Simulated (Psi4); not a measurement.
**B3LYP/6-31G(d) (spherical functions) run of C3H9N (propylamine)**

What is the energy change on altering one bond length of C3H9N (propylamine) at B3LYP/6-31G* (spherical functions)? 

The results are computed with Psi4 1.11.

1 further run of the same task is left out (set aside as unsound or not needed).

## 1. The system as given

The species is C3H9N (13 atoms), meant as a singlet with charge 0. As SMILES, `CCCN`. The shape is that of a PBE0-D4/def2-TZVP optimisation. This is one conformer, not always the lowest.

Bond lengths: C1–C2 1.519 Å, C2–C3 1.526 Å, C3–N4 1.453 Å, C1–H5 1.092 Å, C1–H6 1.094 Å, C1–H7 1.093 Å, C2–H8 1.097 Å, C2–H9 1.096 Å, C3–H10 1.096 Å, C3–H11 1.095 Å, N4–H12 1.013 Å, N4–H13 1.012 Å. Some angles: C1–C2–C3 113.6°, C2–C3–N4 116.6°, C1–C2–H8 109.8°, C1–C2–H9 109.6°, C3–C2–H8 108.9°, C3–C2–H9 108.5°, C2–C1–H5 111.5°, C2–C1–H6 111.0°, C2–C1–H7 111.6°, C2–C3–H10 109.2°.

## 2. Energy and forces at B3LYP/6-31G(d) (spherical functions)

File job.dat:

```
memory 1.6 GB

molecule {
  0 1
  C     -1.377900     0.221800     0.509700
  C     -0.298300    -0.788700     0.163000
  C      1.099100    -0.182300     0.067600
  N      1.304000     0.822500    -0.961500
  H     -2.359000    -0.251500     0.588100
  H     -1.167200     0.709300     1.466500
  H     -1.456900     1.003200    -0.251000
  H     -0.539700    -1.277600    -0.788900
  H     -0.282600    -1.582700     0.918600
  H      1.361700     0.270300     1.030600
  H      1.826800    -0.983100    -0.098000
  H      1.066200     0.451400    -1.873800
  H      0.709100     1.626300    -0.805800
  units angstrom
  symmetry c1
  no_reorient
  no_com
}

set basis 6-31G*
set puream true
set e_convergence 1e-09
set d_convergence 1e-08
set scf_type pk
set dft_radial_points 99
set dft_spherical_points 590

e_tot, wfn = gradient("b3lyp", return_wfn=True)
print_variables()
```

Started as:

```
$ psi4 -i job.dat -o job.out -n 1
```

job.out (excerpt; [...] marks lines left out):

```text
[...]
  Running in c1 symmetry.
[...]
  Nuclear repulsion =  133.634733854734606
[...]
  Multiplicity = 1
[...]
  Nalpha       = 17
  Nbeta        = 17
[...]
    Number of basis functions: 74
[...]
   @RKS iter   1:  -174.06392280179278   -2.07951e-01   1.21487e-02 ADIIS/DIIS
[...]
   @RKS iter  11:  -174.48042682576352   -1.67120e-11   6.69426e-09 DIIS
[...]
    Orbital Energies [Eh]
    ---------------------
    Doubly Occupied:
       1A    -14.297343     2A    -10.191385     3A    -10.168569
       4A    -10.165626     5A     -0.877453     6A     -0.762690
       7A     -0.665193     8A     -0.580468     9A     -0.492911
      10A     -0.451661    11A     -0.434236    12A     -0.412472
      13A     -0.378705    14A     -0.352990    15A     -0.336100
      16A     -0.329600    17A     -0.225486
[...]
  @RKS Final Energy:  -174.48042682576352
   => Energetics <=
    Nuclear Repulsion Energy =            133.6347338547346055
    One-Electron Energy =                -498.4952042684556659
    Two-Electron Energy =                 211.9295756284788865
    DFT Exchange-Correlation Energy =     -21.5495320405213846
    Empirical Dispersion Energy =           0.0000000000000000
    VV10 Nonlocal Energy =                  0.0000000000000000
    Total Energy =                       -174.4804268257635158
[...]
 Multipole Moments:
 ------------------------------------------------------------------------------------
     Multipole            Electronic (a.u.)      Nuclear  (a.u.)        Total (a.u.)
 ------------------------------------------------------------------------------------
 L = 1.  Multiply by 2.5417464519 to convert [e a0] to [Debye]
 Dipole X            :         -9.6386981            9.1156609           -0.5230372
 Dipole Y            :         -2.4540446            2.3203947           -0.1336499
 Dipole Z            :          3.9259953           -3.9729602           -0.0469649
 Magnitude           :                                                    0.5418818
[...]
  -Total Gradient:
     Atom            X                  Y                   Z
    ------   -----------------  -----------------  -----------------
       1        0.003932989704    -0.002349739357    -0.001107675248
       2        0.000760301119     0.004994642652     0.000000372123
       3       -0.003035583514     0.001607305194    -0.002596462911
       4       -0.007356528135    -0.003882611676     0.001536865384
       5        0.002307235421     0.000886588112    -0.000295906351
       6       -0.000148527845    -0.001216838694    -0.002009961122
       7        0.000085175622    -0.001854609100     0.001487663961
       8        0.000731533732     0.001251361817     0.001930606410
       9        0.000411027526     0.001867590693    -0.001477894965
      10       -0.000764593831    -0.001053303125    -0.001743320783
      11       -0.001729133481     0.001496926311     0.000503202140
      12        0.001664671522     0.001683006081     0.004180479087
[...]
```

Run time: 20 s. Hardware: 1 thread of Intel Xeon 6975P-C (Granite Rapids), shared host; peak memory 1 GiB.

## 3. The distorted shape, same level

File job.py:

```python
import psi4

psi4.set_memory('1600 MB')
psi4.set_num_threads(1)
psi4.core.set_output_file('output.dat', False)

mol = psi4.geometry("""
C
C 1 1.518831
C 2 1.526286 1 113.6233
N 3 1.452809 2 116.62752 1 -62.53009
H 1 1.092116 2 111.50658 3 -178.89163
H 1 1.094311 5 107.65391 2 -122.03706
H 1 1.093385 5 107.14288 6 -115.58528
H 2 1.097001 1 109.7653 5 58.8805
H 2 1.096181 8 106.16869 3 -116.68842
H 3 1.095981 4 107.63758 2 -123.02669
H 3 1.094647 10 106.00673 4 115.10083
H 4 1.013191 3 110.57257 11 66.5138
H 4 1.5181 12 106.94569 3 -120.89487
units angstrom
symmetry c1
no_reorient
no_com
""")

psi4.set_options({
    'basis': '6-31G*',
    'puream': True,
    'e_convergence': 1e-09,
    'd_convergence': 1e-08,
    'scf_type': 'pk',
    'dft_radial_points': 99,
    'dft_spherical_points': 590,
})

e, wfn = psi4.gradient("b3lyp", molecule=mol, return_wfn=True)
psi4.oeprop(wfn, "LOWDIN_CHARGES", "DIPOLE", "WIBERG_LOWDIN_INDICES", title="B3LYP")
print('gradient / Eh bohr^-1')
print(e.np.round(6))
print(f'energy = {wfn.energy():.10f} Eh')
```

Started as:

```
$ python job.py
```

output.dat (excerpt; [...] marks lines left out):

```text
[...]
  Running in c1 symmetry.
[...]
  Nuclear repulsion =  131.952340675005047
[...]
  Multiplicity = 1
[...]
  Nalpha       = 17
  Nbeta        = 17
[...]
    Number of basis functions: 74
[...]
   @RKS iter   1:  -173.92614951549680   -2.61127e-01   1.25457e-02 DIIS/ADIIS
[...]
   @RKS iter  13:  -174.40232746893136   -9.94760e-13   1.53504e-09 DIIS
[...]
    Orbital Energies [Eh]
    ---------------------
    Doubly Occupied:
       1A    -14.335729     2A    -10.197594     3A    -10.171094
       4A    -10.164317     5A     -0.862114     6A     -0.758547
       7A     -0.659534     8A     -0.580328     9A     -0.465119
      10A     -0.452839    11A     -0.435406    12A     -0.393545
      13A     -0.370253    14A     -0.353081    15A     -0.334037
      16A     -0.318618    17A     -0.227856
[...]
  @RKS Final Energy:  -174.40232746893136
   => Energetics <=
    Nuclear Repulsion Energy =            131.9523406750050469
    One-Electron Energy =                -495.1384551535652463
    Two-Electron Energy =                 210.2188747999522889
    DFT Exchange-Correlation Energy =     -21.4350877903234718
    Empirical Dispersion Energy =           0.0000000000000000
    VV10 Nonlocal Energy =                  0.0000000000000000
    Total Energy =                       -174.4023274689313610
[...]
  -Total Gradient:
     Atom            X                  Y                   Z
    ------   -----------------  -----------------  -----------------
       1        0.000141591462    -0.001169004379     0.004928010798
       2       -0.001305275469    -0.005699987635    -0.002802561482
       3       -0.000972508899     0.000549334779     0.013761931679
       4       -0.003097885947     0.038689443923     0.074322837773
       5       -0.000411238775    -0.002484526804     0.000570489804
       6       -0.001749819771     0.001077589728     0.001157519390
       7        0.000845743533     0.000539896649     0.000649948204
       8        0.001713310239    -0.001390597206    -0.000812341671
       9       -0.001744552778    -0.001580432238    -0.000599352978
      10       -0.001211750282     0.001304866975    -0.000122311996
      11        0.003772339352     0.001691527884    -0.004472869418
      12        0.008529350222    -0.006645240695     0.009837829538
[...]
```

On the terminal:

```text
gradient / Eh bohr^-1
[[ 0.000142 -0.001169  0.004928]
 [-0.001305 -0.0057   -0.002803]
 [-0.000973  0.000549  0.013762]
 [-0.003098  0.038689  0.074323]
 [-0.000411 -0.002485  0.00057 ]
 [-0.00175   0.001078  0.001158]
 [ 0.000846  0.00054   0.00065 ]
 [ 0.001713 -0.001391 -0.000812]
 [-0.001745 -0.00158  -0.000599]
 [-0.001212  0.001305 -0.000122]
 [ 0.003772  0.001692 -0.004473]
 [ 0.008529 -0.006645  0.009838]
 [-0.004506 -0.024883 -0.09642 ]]
energy = -174.4023274689 Eh
```

It took 21 s on 1 thread of Intel Xeon 6975P-C (Granite Rapids), shared host; peak memory 1 GiB.

## 4. Results

At B3LYP/6-31G* (spherical functions):

```
                                                          quantity          value
                                         first shape: total energy  -174.48043 Eh
                                        first shape: dipole moment         1.38 D
                                          first shape: HOMO energy       -6.14 eV
                                          first shape: LUMO energy        2.13 eV
                                        first shape: HOMO–LUMO gap        8.27 eV
                             first shape: largest force on an atom     0.435 eV/Å
                                     distorted shape: total energy  -174.40233 Eh
                                    distorted shape: dipole moment         1.39 D
                                      distorted shape: HOMO energy       -6.20 eV
                                      distorted shape: LUMO energy       -0.60 eV
                                    distorted shape: HOMO–LUMO gap        5.60 eV
                         distorted shape: largest force on an atom     5.126 eV/Å
energy change with the N4–H13 bond stretched from 1.012 to 1.518 Å       2.125 eV
```

What this shows: With the N4–H13 bond stretched from 1.012 to 1.518 Å the energy rises by 2.13 eV (205 kJ/mol). The first shape isn't relaxed at this level, so the change isn't measured from a minimum. The largest force (first shape) is 0.43 eV/Å: the shape isn't a stationary point for this species at this level.
